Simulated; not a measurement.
A rate constant, worked out

An elementary step of SiH₄O, singlet (SiH₂ + H₂O → SiH₄O ([OH][SiH3]); H–O broken or loosened, Si–H, Si–O formed or tightened). The start structure is the complex of the reactants, bound by 0.70 eV, and the electronic barrier above it is 1.006 eV by CCSD(T) at an estimated basis limit (MP2 extrapolated from triple and quadruple zeta, plus CCSD(T) − MP2 in triple zeta). Program: an electronic-structure code. Basis: def2-TZVPP and def2-QZVPP. Cores are frozen in the correlated methods. Extrapolation: Hartree–Fock as exp(−7.88 √X), correlation as X^−2.97. Harmonic wavenumbers at PBE0-D4/def2-TZVP, in cm⁻¹:

Start: 161, 331, 450, 542, 727, 830, 995, 1614, 1991, 2042, 3810, 3913.

Saddle: 1526i, 359, 529, 591, 746, 838, 982, 1096, 1917, 2146, 2168, 3809.

Work out the transition-state-theory rate constant at 600 K from these numbers alone (harmonic vibrations; rotation, path degeneracy and anharmonicity left out), and the Wigner tunnelling factor. Use 1 cm⁻¹ = 1.2398 × 10⁻⁴ eV and k_B = 8.617 × 10⁻⁵ eV/K.

Zero-point energies, half the sums: start 17406/2 cm⁻¹ = 1.0790 eV; saddle, real modes only, 15181/2 cm⁻¹ = 0.9411 eV.
Barrier with zero-point energy: 1.006 + 0.9411 − 1.0790 = 0.8681 eV.
k_BT = 0.05170 eV, so the barrier is 16.79 k_BT.
Vibrational partition functions from the zero-point level, ln q = −Σ ln(1 − exp(−hν/k_BT)): start 2.947, saddle 1.681.
k = (k_BT/h) exp(ln q‡ − ln q) exp(−E0/k_BT), with log₁₀(k_BT/h in s⁻¹) = 13.10: log₁₀ k = 13.10 + (-1.266 − 16.79)/2.3026 = 5.26, so k ≈ 2 × 10^(5) s⁻¹.
Wigner factor: 1 + (hν‡/k_BT)²/24 = 1 + (3.66)²/24 = 1.56. A change of 1 kcal/mol (0.043 eV) in the barrier would change k by a factor of 2.3 at this temperature.

No T1 diagnostic of these runs exceeds 0.016. The restricted Hartree–Fock reference is unstable towards an unrestricted one at one or more of these structures.

Losses and insertions of silylenes and their heavier kin drive the gas-phase chemistry of silicon and germanium vapour deposition.

Labels in which every atom is bracketed show which atoms are joined, not bond orders.

For scale, one of the runs: CCSD(T)/def2-TZVPP, 129 basis functions, launched by `dft run in.yaml --threads 2 --pin off --events-out ev --progress --plain --max-ram 4352MiB`. Hardware: 2 CPU threads of an Arm Neoverse V1, shared host. Wall time about 6.5 s.
